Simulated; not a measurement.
**Smallest direct gap on the k points sampled of CdCl₂ (R-3m, No. 166) at several levels of theory**

No measured value is used here.

```
level (code)                                 value (eV)  cell (Å³/atom)
-------------------------------------------  ----------  --------------
LDA                                       3.58           23.23
dielectric-dependent PBEsol hybrid        6.25           26.33
HSE06                                     5.19           26.33
PBE0                                      5.92           26.33
```

At these levels the smallest gap is indirect and lower: LDA 3.33, dielectric-dependent PBEsol hybrid 6.20, HSE06 5.14, PBE0 5.86 eV. Computed values are for a static lattice. Spin–orbit coupling is included only where a level's name says +SOC; with heavier elements it mostly lowers gaps and can invert bands.  LDA: LDA has no dispersion term either, though it tends to give short spacings of layers, chains or molecules. Dielectric-dependent PBEsol hybrid, HSE06, PBE0: for a layered or molecular solid the relaxed cell lies over 5 % above the published volume, where the minimum can be shallow. Dielectric-dependent PBEsol hybrid, HSE06, PBE0: the cell comes from a level without a dispersion term, which matters for the spacing of layers, chains or molecules. Values are at the PBEsol cell; LDA at the level's own relaxed cell. Cutoffs and k meshes differ between the levels. The program's density-functional and Hartree–Fock values are scalar-relativistic unless marked +SOC, with PAW data made under PBE.

The program is a code for electronic structure.
